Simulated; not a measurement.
in.yaml

```yaml
crystal:
  periodic: [false, false, false]
  atoms:
    - {symbol: B, position_ang: [0.000000, -0.849789, 1.731990]}
    - {symbol: P, position_ang: [0.000000, 0.577670, 0.563802]}
    - {symbol: S, position_ang: [0.000000, -0.246308, -1.220369]}
    - {symbol: H, position_ang: [0.000000, -0.801322, 2.920331]}
basis:
  gaussian: {orbitals: cc-pVDZ}
total_charge: 1
magnetization: {spin_polarized: true, initial_magnetization: 2}
correlation: {method: ccsd_t, electrons: outside_noble_gas}
accuracy: high
```

```sh
$ dft run in.yaml --threads 1 --pin off --events-out ev --progress --plain --max-ram 2393MiB
```

Log:

```
1190 factors; integrals over basis functions are off by at most 3.6e-9 eV
mean field evaluation 1: about -20764.2212 eV, gradient 1.4e1 eV
mean field evaluation 2: about -20764.2804 eV, gradient 1.4e1 eV
mean field evaluation 4: about -20766.4737 eV, gradient 2.7e0 eV
mean field evaluation 8: about -20766.7520 eV, gradient 4.5e-1 eV
mean field evaluation 16: about -20766.7700 eV, gradient 5.6e-6 eV
mean field evaluation 32: about -20766.0993 eV, gradient 2.2e0 eV
mean field evaluation 64: about -20765.7483 eV, gradient 5.2e0 eV
mean field evaluation 96: about -20765.3575 eV, gradient 3.5e-3 eV
mean field evaluation 128: about -20765.8776 eV, gradient 3.5e0 eV
mean field evaluation 160: about -20765.0987 eV, gradient 9.1e-1 eV
...
mean field -20766.77001369 eV, -763.1647217809 hartree, gradient 8.6e-8 eV, S^2 2.055871; 16 other end points of the search recorded, 0 dependent functions left out
determinant -20766.77001369 eV, -763.1647217809 hartree, with singles and doubles -20775.32385551 eV, -763.4790696696 hartree
determinant -20766.22703407 eV, -763.1447676477 hartree, with singles and doubles -20774.50988583 eV, -763.4491568357 hartree
determinant -20765.36943109 eV, -763.1132513197 hartree, with singles and doubles -20773.33598940 eV, -763.4060169377 hartree
determinant -20765.35748765 eV, -763.1128124061 hartree, with singles and doubles -20773.40896109 eV, -763.4086985979 hartree
determinant -20763.99801713 eV, -763.0628527863 hartree, with singles and doubles -20771.65651827 eV, -763.3442975118 hartree
determinant -20763.99649697 eV, -763.0627969215 hartree, with singles and doubles -20771.97239557 eV, -763.3559057888 hartree
determinant -20763.92551869 eV, -763.0601885176 hartree, with singles and doubles -20772.00226209 eV, -763.3570033631 hartree
11 core orbitals not correlated: weight in the atoms' cores, before any rotation towards them, 1.000 or more for the frozen orbitals, at most 0.000 for the correlated occupied ones
reference -20766.77001369 eV, -763.1647217809 hartree; 8, 6 occupied and 36, 38 virtual orbitals, 1190 factors
second order -7.39809598 eV of doubles, -0.00000000 eV of singles
...
cycle  17  -8.55683101 eV  change    1.5e-7 eV  update   8.9e-8
cycle  18  -8.55683093 eV  change    8.9e-8 eV  update   5.3e-8
cycle  19  -8.55683090 eV  change    2.7e-8 eV  update   3.5e-8
cycle  20  -8.55683092 eV  change   -2.5e-8 eV  update   9.3e-8
cycle  21  -8.55683091 eV  change    7.7e-9 eV  update   3.1e-8
cycle  22  -8.55683092 eV  change   -2.0e-9 eV  update   1.3e-8
cycle  23  -8.55683092 eV  change   -2.3e-9 eV  update   7.0e-9
cycle  24  -8.55683092 eV  change   -3.9e-9 eV  update   3.4e-9
cycle  25  -8.55683092 eV  change   -1.9e-9 eV  update   1.7e-9
cycle  26  -8.55683093 eV  change  -4.7e-10 eV  update  7.8e-10
perturbative correction -0.41939373 eV, -0.0154124355 hartree
Total energy: -20775.74623835 eV, -763.4945919529 hartree
```

Ran on 1 thread of Arm Neoverse V1, shared host: 30 s wall, 0.2 GiB peak host memory.
